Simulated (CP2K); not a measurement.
**BSiH5 (SMILES B[SiH3]): GFN2-xTB**

Aim: the energy change on altering one bond length of BSiH5 at GFN2-xTB, from 2 runs. 

The calculation is run with CP2K 2026.2.

3 further runs of the same task are left out: 1 that didn't finish, 2 set aside as unsound or not needed.

**1. The molecule**

BSiH5: 7 atoms, total charge 0, spin state singlet. As SMILES, `B[SiH3]`. The shape is that of a PBE0-D4/def2-TZVP optimisation.

Bond lengths: B1–Si2 2.010 Å, B1–H3 1.196 Å, B1–H4 1.195 Å, Si2–H5 1.492 Å, Si2–H6 1.492 Å, Si2–H7 1.487 Å. Angles: B1–Si2–H5 108.8°, B1–Si2–H6 108.8°, B1–Si2–H7 115.1°, Si2–B1–H3 118.9°, Si2–B1–H4 123.6°, H5–Si2–H6 107.3°, H5–Si2–H7 108.3°, H6–Si2–H7 108.3°, H3–B1–H4 117.5°.

**2. A single-point energy at GFN2-xTB**

Input file mol.inp:

```
&GLOBAL
   PROJECT mol
   RUN_TYPE ENERGY
   PRINT_LEVEL MEDIUM
&END

&FORCE_EVAL
   METHOD QUICKSTEP
   &DFT
      CHARGE 0
      MULTIPLICITY 1
      &QS
         METHOD XTB
         EPS_DEFAULT 1.0E-10
         &XTB
            GFN_TYPE TBLITE
            &TBLITE
               METHOD GFN2
            &END
            CHECK_ATOMIC_CHARGES F
         &END
      &END
      &POISSON
         PERIODIC NONE
         POISSON_SOLVER ANALYTIC
      &END
      &SCF
         SCF_GUESS ATOMIC
         EPS_SCF 1.0E-07
         MAX_SCF 150
         ADDED_MOS 8
         &DIAGONALIZATION
            ALGORITHM STANDARD
         &END
         &MIXING
            METHOD DIRECT_P_MIXING
            ALPHA 0.4
         &END
      &END
      &PRINT
         &MOMENTS
            PERIODIC F
            REFERENCE COM
            MAX_MOMENT 1
         &END
         &MO ON
            ENERGIES T
            OCCUPATION_NUMBERS T
            NDIGITS 6
            &EACH
               QS_SCF 0
            &END
            ADD_LAST NUMERIC
         &END
         &HIRSHFELD OFF
         &END
      &END
   &END
   &SUBSYS
      &CELL
         ABC [angstrom] 18.6 19.4 18.4
         PERIODIC NONE
      &END
      &COORD
         B      9.082550     8.703900     9.648100
         Si     9.214850    10.678200     9.295300
         H      7.999750     8.202300     9.733900
         H     10.032150     7.990400     9.779200
         H      8.509750    10.986300     8.016600
         H      8.502150    11.409600    10.383400
         H     10.600250    11.211700     9.204300
      &END
   &END
&END
```

Command:

```sh
$ OMP_NUM_THREADS=1 cp2k.psmp -i mol.inp -o mol.out
```

Standard output:

```text
CP2K| version string:                                       CP2K version 2026.2
[...]
 GLOBAL| Method name                                                        CP2K
[...]
 GLOBAL| Run type                                                         ENERGY
[...]
                             - Atoms:                                          7
[...]
                             - Spherical basis functions:                     18
[...]
 Number of electrons:                                                         12
[...]
  *** SCF run converged in    14 steps ***
[...]
  Fermi energy:                                                -0.31772694741187
[...]
 TB_DIPOLE| Moment [Debye]          0.10230545      -0.14887914       0.02719392
 TB_DIPOLE| Derivative [a.u.]       0.00000000       0.00000000       0.00000000
[...]
 ENERGY| Total FORCE_EVAL ( QS ) energy [hartree]             -5.473629237938904
[...]
```

It took 0.22 s on 1 thread of Arm Neoverse V2, shared host.

**3. The distorted shape, same level**

Input file qs.inp:

```
&global
 project qs
 run_type ENERGY
 print_level MEDIUM
&end global

&force_eval
 method QS
 &dft
  &qs
   method XTB
   eps_default 1.0E-10
   &xtb
    gfn_type TBLITE
    &tblite
     method GFN2
    &end tblite
    check_atomic_charges F
   &end xtb
  &end qs
  ! cluster boundary conditions
  &poisson
   periodic NONE
   poisson_solver ANALYTIC
  &end poisson
  ! self-consistent field
  &scf
   scf_guess ATOMIC
   eps_scf 1.0E-07
   max_scf 150
   added_mos 8
   &diagonalization
    algorithm STANDARD
   &end diagonalization
   &mixing
    method DIRECT_P_MIXING
    alpha 0.4
   &end mixing
  &end scf
  &print
   &moments
    periodic F
    reference COM
    max_moment 1
   &end moments
   &mo ON
    energies T
    occupation_numbers T
    ndigits 6
    &each
     qs_scf 0
    &end each
    add_last NUMERIC
   &end mo
   &hirshfeld OFF
   &end hirshfeld
  &end print
 &end dft
 ! structure
 &subsys
  &cell
   abc 18.8 19.4 18.4
   periodic NONE
  &end cell
  &coord
   B      9.078628     8.703900     9.648100
   Si     9.210928    10.678200     9.295300
   H      7.995828     8.202300     9.733900
   H     10.028228     7.990400     9.779200
   H      8.505828    10.986300     8.016600
   H      8.498228    11.409600    10.383400
   H     10.804172    11.291738     9.190648
  &end coord
 &end subsys
&end force_eval
```

Command:

```sh
$ OMP_NUM_THREADS=1 cp2k.psmp -i qs.inp -o qs.out
```

Standard output:

```text
CP2K| version string:                                       CP2K version 2026.2
[...]
 GLOBAL| Method name                                                        CP2K
[...]
 GLOBAL| Run type                                                         ENERGY
[...]
                             - Atoms:                                          7
[...]
                             - Spherical basis functions:                     18
[...]
 Number of electrons:                                                         12
[...]
  *** SCF run converged in    16 steps ***
[...]
  Fermi energy:                                                -0.32110589877128
[...]
 TB_DIPOLE| Moment [Debye]         -0.43322670      -0.39746337       0.06994356
 TB_DIPOLE| Derivative [a.u.]       0.00000000       0.00000000       0.00000000
[...]
 ENERGY| Total FORCE_EVAL ( QS ) energy [hartree]             -5.462128660977839
[...]
```

It took 0.22 s on 1 thread of Arm Neoverse V2, shared host.

**4. What came out**

At GFN2-xTB:

```
                                                          quantity         value
                                         first shape: total energy   -5.47363 Eh
            first shape: dipole moment (from atomic charges alone)        0.18 D
                                          first shape: HOMO energy     -10.23 eV
                                          first shape: LUMO energy      -7.73 eV
                                        first shape: HOMO–LUMO gap       2.49 eV
                                    first shape: dispersion energy  -7.23 kJ/mol
                                     distorted shape: total energy   -5.46213 Eh
        distorted shape: dipole moment (from atomic charges alone)        0.59 D
                                      distorted shape: HOMO energy     -10.27 eV
                                      distorted shape: LUMO energy      -7.82 eV
                                    distorted shape: HOMO–LUMO gap       2.45 eV
                                distorted shape: dispersion energy  -7.51 kJ/mol
energy change with the Si2–H7 bond stretched from 1.487 to 1.710 Å      0.313 eV
```

With the Si2–H7 bond stretched from 1.487 to 1.710 Å the energy rises by 0.31 eV (30.2 kJ/mol). The first shape isn't relaxed at this level, so the change isn't measured from a minimum. The dipole (first shape) comes from point charges on the atoms alone, without atomic dipoles, so it is partial. The dipole (distorted shape) comes from point charges on the atoms alone, without atomic dipoles, so it is partial.
